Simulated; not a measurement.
Compare A (`CC=C=O`) with its isomer B (`C#COC`).

Program: an electronic-structure code. Geometries: PBE0-D4/def2-TZVP. ΔE: electronic, gas phase. CCSD(T)/CBS adds triple-zeta CCSD(T) − MP2 to the extrapolated MP2 energy (def2 sets, frozen cores). This one scheme is used for every species. DFT in def2-TZVPP.

(1) Which is lower in electronic energy at CCSD(T)/CBS, and by how much? (Estimate.)

(2) Give E(B) − E(A) in kJ/mol with HF/def2-TZVPP, PBE-D4, CCSD(T)/def2-TZVPP, LDA (SPW92), B2PLYP, PBE0-D4, MP2/def2-TZVPP. (An estimate is asked.)

Largest T1 diagnostic: 0.015.

Answers

(1) Computed: A, by 175.2 kJ/mol.

(2) The calculation gave: HF/def2-TZVPP 175.0, PBE-D4 196.6, CCSD(T)/def2-TZVPP 178.4, LDA (SPW92) 189.6, B2PLYP 182.9, PBE0-D4 192.8, MP2/def2-TZVPP 180.1. None reverses the order clearly.

At CCSD(T), def2-SVP lies +12.8 kJ/mol from the extrapolated value and def2-TZVPP +3.2 kJ/mol. From BLYP to BHLYP (50 % exact exchange), in def2-TZVPP and without D4, E(B) − E(A) moves by −7.5 kJ/mol.

Wall times of runs on species here (8 atoms): PBE0-D4/def2-TZVPP single point (2 runs), 1.8 to 3.8 s each; CCSD(T)/def2-TZVPP single point (2 runs), 36 s to 1.8 min each. They ran on 2 threads of Arm Neoverse V2 (where recorded). Some hosts were shared with other jobs. The program was a development build.
